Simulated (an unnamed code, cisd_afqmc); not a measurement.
System: Al, charge 0, doublet.

Wanted: first ionisation energy (Al+ (singlet) against Al (doublet)), in eV. UHF or UKS for unpaired electrons; spin-orbit terms are left out. Correlated methods leave the cores frozen. Rows without X2C or -DK are non-relativistic. AFQMC is phaseless with a CISD trial state; ± is one standard error, without the phaseless bias. Outlying blocks are dropped, and bars are widened where a walk drifts. Over all cases where full CI ran beside it in this data, AFQMC minus full CI had a median of +0.1 mEh and passed +0.4 mEh in a tenth of the cases. CBS(X,Y): correlation extrapolated as X^-3, Hartree-Fock from the larger set. A bracket is a step between two methods taken in the basis named. The functionals are non-relativistic, so their misses hold any scalar relativity. 'core' is core correlation in cc-pwCVTZ (1s frozen past Ne), 'X2C' scalar relativity in cc-pVTZ-DK, both at CCSD(T). Full CI freezes restricted core orbitals, also for open shells; the composite that ends in it estimates full CI at the basis-set limit. Where a partner has so few electrons that a lower coupled-cluster level is exact, that level stands in.

Measured: 5.99 eV (NIST values in pymatgen's periodic table), between the lowest fine-structure levels.

| level | program | first ionisation energy (eV) | error against that value |
|---|---|---|---|
| HF/aug-cc-pV(Q+d)Z | unnamed code | 5.61 | -0.38 |
| PBE/def2-TZVPD | unnamed code | 6.06 | 0.07 |
| B3LYP/def2-TZVPD | unnamed code | 6.01 | 0.02 |
| PBE0/def2-TZVPD | unnamed code | 6.08 | 0.09 |
| CAM-B3LYP/def2-TZVPD | unnamed code | 6.00 | 0.01 |
| wB97X-V/def2-TZVPD | unnamed code | 5.93 | -0.06 |
| MP2/aug-cc-pV(D+d)Z | unnamed code | 5.76 | -0.23 |
| MP2/aug-cc-pV(Q+d)Z | unnamed code | 5.85 | -0.14 |
| CCSD/aug-cc-pV(D+d)Z | unnamed code | 5.86 | -0.13 |
| CCSD(T)/aug-cc-pV(T+d)Z | unnamed code | 5.95 | -0.04 |
| CCSD(T)/aug-cc-pV(Q+d)Z | unnamed code | 5.97 | -0.02 |
| AFQMC/CISD/aug-cc-pV(D+d)Z | cisd_afqmc | 5.89 ± 0.01 | -0.10 |
| FCI/aug-cc-pV(Q+d)Z | unnamed code | 5.98 | -0.01 |
| CCSD(T)/CBS(aug-cc-pV(T+d)Z,aug-cc-pV(Q+d)Z) + [AFQMC/CISD - CCSD(T)]/aug-cc-pV(Q+d)Z + core + X2C | unnamed code + cisd_afqmc | 5.96 ± 0.01 | -0.03 |
| CCSD(T)/CBS(aug-cc-pV(T+d)Z,aug-cc-pV(Q+d)Z) + [FCI - CCSD(T)]/aug-cc-pV(Q+d)Z + core + X2C | unnamed code | 5.96 | -0.03 |

The unnamed code is a program for electronic structure.
